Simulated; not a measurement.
Reaction (substitution at a C–C bond): `CC1C=N1` + `C=C(O)O` → `C=C(O)OC` + `C1=NC1`

Gas-phase electronic energies from the program, PBE0-D4/def2-TZVP geometries. CCSD(T)/CBS is the MP2 limit (def2-TZVPP, def2-QZVPP) plus CCSD(T) − MP2 in def2-TZVPP, frozen cores. DFT in def2-TZVPP. Each species was taken in one conformer, which may not be the lowest.

`CC1C=N1`:

Z-matrix (Å, degrees):
```
C
C 1 1.499
H 1 1.093 2 110.9
H 1 1.092 2 111.0 3 120.2
H 1 1.094 2 110.9 3 -119.6
C 2 1.443 1 123.2 3 -141.1
N 2 1.527 1 118.6 3 -82.8
H 2 1.089 1 115.5 3 58.5
H 6 1.084 2 152.6 1 -76.7
```

`C=C(O)O`:

Cartesian coordinates in Å:
```
C 0.402 -0.990 0.378
C 0.034 0.235 0.013
O 0.647 1.347 0.440
O -0.985 0.548 -0.820
H 1.234 -1.124 1.052
H -0.123 -1.859 0.008
H 0.203 2.104 0.043
H -1.412 -0.261 -1.114
```

`C=C(O)OC`:

```xyz
11

C    -1.466   -0.077    0.100
C    -0.371    0.479    0.616
O    -0.414    1.342    1.645
O     0.904    0.291    0.226
C     1.122   -0.594   -0.850
H    -2.427    0.173    0.521
H    -1.417   -0.767   -0.726
H     0.491    1.607    1.841
H     2.197   -0.616   -1.016
H     0.616   -0.239   -1.753
H     0.765   -1.599   -0.605
```

`C1=NC1`:

```xyz
6

C    -0.414    0.707   -0.076
N    -0.303    0.285    1.090
C     0.323   -0.532   -0.038
H    -0.851    1.544   -0.605
H    -0.163   -1.472   -0.281
H     1.408   -0.531   -0.090
```

```csv
level,ΔE (kJ/mol)
ωB97X-V,48.8
PBE,52.6
r2SCAN,52.1
SCS-MP2/def2-TZVPP,50.7
CCSD/def2-TZVPP,50.2
MP2/def2-QZVPP,55.8
SCS-MP2/def2-QZVPP,52.1
HF/CBS(def2),46.5
```

**Question.** What does CCSD(T)/CBS give? (Best estimate.)

**Answer.** The calculation gave: +52.2 kJ/mol. The listed levels differ from it by -3.4, 0.4, -0.1, -1.5, -2.0, 3.6, -0.1, -5.7 kJ/mol.

Largest T1 diagnostic among the species: 0.012.

In def2-TZVPP, CCSD(T) changes the Hartree–Fock value by +3.0 kJ/mol (the triples alone add −0.4 kJ/mol) and MP2 changes it by +7.7 kJ/mol.

CCSD(T)/CBS has its own doubt, a few kJ/mol and more with outer-core shells, so smaller differences from it don't rank the levels.

Wall-clock times of runs on species here (6 to 11 atoms): PBE0-D4/def2-TZVPP single point (4 runs), 1.1 to 2.6 s each; wB97X-V/def2-TZVPP single point (4 runs), 3.2 to 7.5 s each; PBE0-D4/def2-TZVP relaxation (4 runs), 7 to 18 s each; MP2/def2-QZVPP single point (4 runs), 6 to 19 s each; PBE0-D4/def2-TZVP vibrational analysis (3 runs), 30 to 97 s each; CCSD(T)/def2-TZVPP single point (4 runs), 8.5 s to 1.9 min each. They ran on 2 to 4 threads of Arm Neoverse V1 or Arm Neoverse V2 (where recorded). Some hosts were shared, so the times are rough. The program was a development build.
